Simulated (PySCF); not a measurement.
# How the method moves the gas-phase deprotonation enthalpies of 2-methoxypropene

Structure: `C=C(C)OC` (C4H8O). Atom numbers as in the mapped SMILES `[CH2:1]=[C:2]([CH3:3])[O:4][CH3:5]`.

All levels share the PBE0-D3(BJ)/ma-def2-SVP structures and the PBE0-D3(BJ)/ma-def2-SVP thermal terms; only the single-point energies (PySCF) change. Values are gas-phase deprotonation enthalpies (298 K, kJ/mol).

At M06-2X/ma-def2-SVP (grid 3, conv 1e-10, max cycle 100):
| quantity | value |
| --- | --- |
| C3 | 1624 |
| C1 | 1684 |
| C5 | 1698 |

Q: What does ωB97X-D3(BJ)/ma-def2-TZVP give?

A: C3: 1651 (change 27); C1: 1703 (change 20); C5: 1712 (change 14).

Caveats: ma-def2-SVP is a small basis, whose errors can reach tens of kJ/mol; the order of C1 and C5 is undecided: the gaps lie inside the method's error (some 20 kJ/mol, one structure a species); one E/Z form of each vinyl-type anion was tried, and another may lie lower.

Differences come from unrounded values, so a last digit can differ from that of the printed terms.

Of two timed runs behind this (inputs of 13 atoms), the shorter took 52 s of wall time and the longer 20 min, on one thread of Arm Neoverse V1. The hosts were shared with other jobs.
